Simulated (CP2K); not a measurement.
# SiH2SO (SMILES O[Si]S): PM6

Aim: the vertical singlet–triplet gap of SiH2SO at PM6, from 2 runs. 

Program for the calculation: CP2K 2026.2.

3 further runs of the same task are left out: 1 that didn't finish, 2 set aside as unsound or not needed.

### 1 The molecule

SiH2SO has 5 atoms, charge 0, and is taken as a singlet. SMILES: `O[Si]S`. The coordinates come from a PBE0-D4/def2-TZVP relaxation. This is one conformer, not always the lowest.

Bond lengths: O1–Si2 1.646 Å, Si2–S3 2.176 Å, O1–H4 0.960 Å, S3–H5 1.346 Å. Angles: O1–Si2–S3 104.3°, Si2–O1–H4 123.1°, Si2–S3–H5 99.8°.

### 2 Energy and gradient at PM6

Input file run.inp:

```
&GLOBAL
   PROJECT run
   RUN_TYPE ENERGY_FORCE
   PRINT_LEVEL MEDIUM
&END GLOBAL

&FORCE_EVAL
   METHOD QUICKSTEP
   &DFT
      &QS
         METHOD PM6
         EPS_DEFAULT 1.0E-10
         &SE
            &COULOMB
               CUTOFF [angstrom] 50
               RC_RANGE [angstrom] 0
            &END COULOMB
            &EXCHANGE
               CUTOFF [angstrom] 50
               RC_RANGE [angstrom] 0
            &END EXCHANGE
         &END SE
      &END QS
      &POISSON
         PERIODIC NONE
         POISSON_SOLVER ANALYTIC
      &END POISSON
      &SCF
         SCF_GUESS ATOMIC
         EPS_SCF 1.0E-06
         MAX_SCF 80
         ADDED_MOS 4
         &DIAGONALIZATION
            ALGORITHM STANDARD
         &END DIAGONALIZATION
         &MIXING
            METHOD DIRECT_P_MIXING
            ALPHA 0.4
         &END MIXING
      &END SCF
      &PRINT
         &MOMENTS
            PERIODIC F
            REFERENCE COM
            MAX_MOMENT 1
         &END MOMENTS
         &MO ON
            ENERGIES T
            OCCUPATION_NUMBERS T
            NDIGITS 6
            &EACH
               QS_SCF 0
            &END EACH
            ADD_LAST NUMERIC
         &END MO
         &HIRSHFELD OFF
         &END HIRSHFELD
      &END PRINT
   &END DFT
   &SUBSYS
      &CELL
         ABC 10.7 10.4 8.7
         PERIODIC NONE
      &END CELL
      &COORD
         O      3.991150     4.635850     4.006950
         Si     4.229050     6.246050     4.253250
         S      6.353550     6.413350     4.693050
         H      4.696450     3.986650     4.065550
         H      6.708850     5.118250     4.603450
      &END COORD
   &END SUBSYS
   &PRINT
      &FORCES ON
      &END FORCES
   &END PRINT
&END FORCE_EVAL
```

On the command line:

```sh
OMP_NUM_THREADS=1 cp2k.psmp -i run.inp > run.out 2>&1
```

The log of the run, shortened:

```text
CP2K| version string:                                       CP2K version 2026.2
[...]
 GLOBAL| Method name                                                        CP2K
[...]
 GLOBAL| Run type                                                   ENERGY_FORCE
[...]
                             - Atoms:                                          5
[...]
                             - Spherical basis functions:                     24
[...]
 Number of electrons:                                                         18
[...]
     1 P_Mix/Diag. 0.40E+00    0.0     0.93679443       -17.5837807618 -1.76E+01
[...]
    21 DIIS/Diag.  0.18E-06    0.0     0.00000036       -20.8007077317 -1.63E-12
  *** SCF run converged in    21 steps ***
  Core-core repulsion energy [eV]:                            624.35023968851942
  Core Hamiltonian energy [eV]:                              -920.78528288849134
  Two-electron integral energy [eV]:                         -539.16199875108748
  Electronic energy [eV]:                                   -1190.36628226403491
  Total energy [eV]:                                         -566.01604257551560
  Atomic reference energy [eV]:                               564.47346741938304
  Heat of formation [kcal/mol]:                               -35.57263099070876
[...]
 SE_DIPOLE| Moment [Debye]          0.26643423       1.10208493       0.18875412
 SE_DIPOLE| Derivative [a.u.]       0.00000000       0.00000000       0.00000000
 ENERGY| Total FORCE_EVAL ( QS ) energy [hartree]            -20.800707731707273
 FORCES| Atomic forces [hartree/bohr]
 FORCES|   Atom     x               y               z               |f|
 FORCES|      1  1.78084444E-02 -1.37817302E-02  1.80314651E-03   2.25904430E-02
 FORCES|      2 -8.37475471E-03  2.37774415E-02  1.29192352E-03   2.52422723E-02
 FORCES|      3  1.69428731E-03  6.46072855E-03  1.13432541E-03   6.77482967E-03
 FORCES|      4 -1.70895573E-02 -1.35664566E-02 -5.04945795E-03   2.23964001E-02
 FORCES|      5  5.96158035E-03 -2.88998327E-03  8.20062518E-04   6.67569818E-03
 FORCES| Sum     1.38777878E-16 -2.22044605E-16 -4.68375339E-17
 FORCES| Total atomic force                                       2.66001618E-16
[...]
```

Wall time 0.2 s (1 thread of Arm Neoverse V2, shared host).

### 3 The triplet, same level

Input file qs.inp:

```
&global
 project qs
 run_type ENERGY_FORCE
 print_level MEDIUM
&end global

&force_eval
 method QS
 &dft
  multiplicity 3
  unrestricted_kohn_sham T
  &qs
   method PM6
   eps_default 1.0E-10
   &se
    &coulomb
     cutoff [angstrom] 50
     rc_range [angstrom] 0
    &end coulomb
    &exchange
     cutoff [angstrom] 50
     rc_range [angstrom] 0
    &end exchange
   &end se
  &end qs
  &poisson
   periodic NONE
   poisson_solver ANALYTIC
  &end poisson
  &scf
   scf_guess ATOMIC
   eps_scf 1.0E-06
   max_scf 150
   added_mos 8
   &diagonalization
    algorithm STANDARD
   &end diagonalization
   &mixing
    method DIRECT_P_MIXING
    alpha 0.4
   &end mixing
  &end scf
  &print
   &moments
    periodic F
    reference COM
    max_moment 1
   &end moments
   &mo ON
    energies T
    occupation_numbers T
    ndigits 6
    &each
     qs_scf 0
    &end each
    add_last NUMERIC
   &end mo
   &hirshfeld OFF
   &end hirshfeld
  &end print
 &end dft
 &subsys
  &cell
   abc 10.7 10.4 8.7
   periodic NONE
  &end cell
  &coord
   O      3.991150     4.635850     4.006950
   Si     4.229050     6.246050     4.253250
   S      6.353550     6.413350     4.693050
   H      4.696450     3.986650     4.065550
   H      6.708850     5.118250     4.603450
  &end coord
 &end subsys
 &print
  &forces ON
  &end forces
 &end print
&end force_eval
```

On the command line:

```sh
OMP_NUM_THREADS=1 cp2k.psmp -i qs.inp > qs.out 2>&1
```

The log of the run, shortened:

```text
CP2K| version string:                                       CP2K version 2026.2
[...]
 GLOBAL| Method name                                                        CP2K
[...]
 GLOBAL| Run type                                                   ENERGY_FORCE
[...]
                             - Atoms:                                          5
[...]
                             - Spherical basis functions:                     24
[...]
 Number of electrons:                                                         10
[...]
     1 P_Mix/Diag. 0.40E+00    0.0     0.48309124       -17.5837807618 -1.76E+01
[...]
    51 DIIS/Diag.  0.31E-05    0.0     0.00000065       -20.7253014351 -2.61E-10
  *** SCF run converged in    51 steps ***
  Core-core repulsion energy [eV]:                            624.35023968851942
  Core Hamiltonian energy [eV]:                              -916.16251055674479
  Two-electron integral energy [eV]:                         -544.30372405110052
  Electronic energy [eV]:                                   -1188.31437258229494
  Total energy [eV]:                                         -563.96413289377563
  Atomic reference energy [eV]:                               564.47346741938304
  Heat of formation [kcal/mol]:                                11.74553412080359
[...]
 SE_DIPOLE| Moment [Debye]         -0.60238103       1.01034998       0.00627961
 SE_DIPOLE| Derivative [a.u.]       0.00000000       0.00000000       0.00000000
 ENERGY| Total FORCE_EVAL ( QS ) energy [hartree]            -20.725301435140672
 FORCES| Atomic forces [hartree/bohr]
 FORCES|   Atom     x               y               z               |f|
 FORCES|      1  1.53049003E-02 -1.21471269E-02  1.54654895E-03   1.96006244E-02
 FORCES|      2  9.20890202E-03  1.62752977E-02  3.79814009E-03   1.90817992E-02
 FORCES|      3 -9.11416778E-03  9.71947789E-03 -5.59283698E-04   1.33360078E-02
 FORCES|      4 -1.66643216E-02 -1.03646760E-02 -4.58084980E-03   2.01521787E-02
 FORCES|      5  1.26468706E-03 -3.48297268E-03 -2.04555537E-04   3.71111507E-03
 FORCES| Sum     2.49800181E-16 -2.22044605E-16 -5.20417043E-17
 FORCES| Total atomic force                                       3.38248837E-16
[...]
```

Run time: 0.28 s. Hardware: 1 thread of Arm Neoverse V2, shared host.

### 4 Outcome

At PM6:

| quantity | value |
| --- | --- |
| singlet: total energy | -20.80071 Eh |
| singlet: dipole moment | 1.15 D |
| singlet: HOMO energy | -8.06 eV |
| singlet: LUMO energy | -0.99 eV |
| singlet: HOMO–LUMO gap | 7.08 eV |
| singlet: heat of formation at this unrelaxed shape | -35.6 kcal/mol |
| singlet: largest force on an atom | 1.298 eV/Å |
| triplet: total energy | -20.72530 Eh |
| triplet: dipole moment | 1.18 D |
| triplet: HOMO energy (highest over α and β) | -6.09 eV |
| triplet: LUMO energy (lowest over α and β) | -3.09 eV |
| triplet: heat of formation at this unrelaxed shape | 11.7 kcal/mol |
| triplet: largest force on an atom | 1.036 eV/Å |
| vertical energy of the triplet above the singlet | 2.052 eV |

At this shape the triplet lies 2.05 eV (47 kcal/mol) above the singlet. The largest force (singlet) is 1.30 eV/Å: the shape isn't a stationary point for this species at this level.
